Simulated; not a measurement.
For 1T (CdI2-type) TaS₂ (undistorted form, which takes a superstructure on cooling), PBEsol+SOC (plane waves, PAW) gives:

- lattice constant a: 3.318 Å
- c axis length: 5.940 Å

What does HSE06 (PAW) give for the same quantities?


- lattice constant a: 3.357 Å (rises slightly)
- lattice parameter c: 6.617 Å (grows by 11 %)

Changes are worked out from the printed values.

Unless a cell is named, each level is at its own relaxed cell (PBEsol+SOC 18.88, HSE06 21.52 Å³/atom).

Levels without +SOC leave out spin–orbit coupling, which shifts energies and cells of such heavy elements.

Caveats: the cell comes from a level without a dispersion term, which matters for the spacing of layers, chains or molecules (PBEsol+SOC, HSE06). The program's density-functional and Hartree–Fock values are scalar-relativistic unless marked +SOC, with PAW data made under PBE.
